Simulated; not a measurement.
Reaction: CH2NO (SMILES O=[C]N, doublet) → CH2NO (SMILES C([NH])=O, doublet)
Each species at its own B3LYP-D3(BJ)/def2-TZVP minimum, one conformer.

Total energies in hartree. Radicals and triplets start from unrestricted determinants; spin-orbit coupling is neglected. Cores are frozen in correlated methods. No relativity.

| species | HF/cc-pVTZ | CCSD(T)/cc-pVTZ | HF/cc-pVQZ | CCSD(T)/cc-pVQZ | CCSD(T)/cc-pVDZ | CCSDT(Q)/cc-pVDZ |
|---|---|---|---|---|---|---|
| 1: CH2NO (SMILES N[C]=O, doublet) | -168.37566 | -168.98389 | -168.38880 | -169.03628 | -168.81390 | -168.81627 |
| 2: CH2NO (SMILES [NH]C=O, doublet) | -168.35381 | -168.94918 | -168.36661 | -169.00023 | -168.78260 | -168.78487 |

Question: Work out the isomerisation energy (enthalpy at 298 K, B3LYP-D3(BJ) rigid-rotor harmonic-oscillator terms) in kcal/mol: take Hartree-Fock from cc-pVQZ, extrapolate the CCSD(T) correlation energy as X^-3 (X = 3, 4), and add CCSDT(Q) - CCSD(T) in cc-pVDZ. The further terms named in the bracket sum to -0.00320 hartree. 1 hartree = 627.51 kcal/mol.

Answer: 
Species 1: correlation (64·(-0.64748) - 27·(-0.60823))/37 = -0.67612; step -0.00237; E1 = -168.38880 + (-0.67612) + (-0.00237) = -169.06729
Species 2: correlation (64·(-0.63362) - 27·(-0.59537))/37 = -0.66153; step -0.00227; E2 = -168.36661 + (-0.66153) + (-0.00227) = -169.03041
-1·E1 +1·E2 -0.00320 = 0.03368 hartree = 21.1 kcal/mol.
